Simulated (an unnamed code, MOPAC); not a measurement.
Bonds to the group Y in Y-SnCl3. Gas-phase values, no solvent. Each species was relaxed from one start; no search for lower structures was made at this level. In the def2 sets, heavy atoms carry core potentials. Strings in code marks are SMILES.

Quantity: electronic energy of homolysis of the metal–ligand bond (relaxed doublet parts, no counterpoise, zero-point or spin–orbit term), in eV. HF references are unrestricted for open shells and restricted for singlets. Semi-empirical values (MOPAC) are differences of heats of formation.

Level 1: frozen-core CCSD(T)/def2-TZVPP // PBE0-D3(BJ)/def2-SVP (unnamed code)
Level 2: CAM-B3LYP-D3(BJ)/def2-TZVP // PBE0-D3(BJ)/def2-SVP (unnamed code)
Level 3: PBE-D3(BJ)/def2-TZVP // PBE0-D3(BJ)/def2-SVP (unnamed code)
Level 4: AM1 // PBE0-D3(BJ)/def2-SVP (MOPAC)

| species | level 1 | level 2 | level 3 | level 4 |
|---|---|---|---|---|
| ethyl: `[CH2](C)[Sn]([Cl])([Cl])[Cl]` | 3.05 | 2.78 | 2.72 | 1.18 |
| but-3-enyl: `C=CC[CH2][Sn]([Cl])([Cl])[Cl]` (C–C–C–C torsion -116°, C–C–C–Sn torsion 180°) | 3.09 | 2.81 | 2.74 | 1.17 |
| vinyl: `C=[CH][Sn]([Cl])([Cl])[Cl]` | 3.42 | 3.17 | 3.06 | 2.05 |
| trifluoromethyl: `F[C](F)(F)[Sn]([Cl])([Cl])[Cl]` | 2.54 | 2.33 | 2.27 | -0.157 |
| isopropyl: `C[CH]([Sn]([Cl])([Cl])[Cl])C` | 2.97 | 2.65 | 2.59 | 0.80 |
| methyl: `[CH3][Sn]([Cl])([Cl])[Cl]` | 3.16 | 2.95 | 2.89 | 1.61 |
| 2,2,2-trifluoroethyl: `FC(F)(F)[CH2][Sn]([Cl])([Cl])[Cl]` | 3.02 | 2.75 | 2.66 | 0.89 |
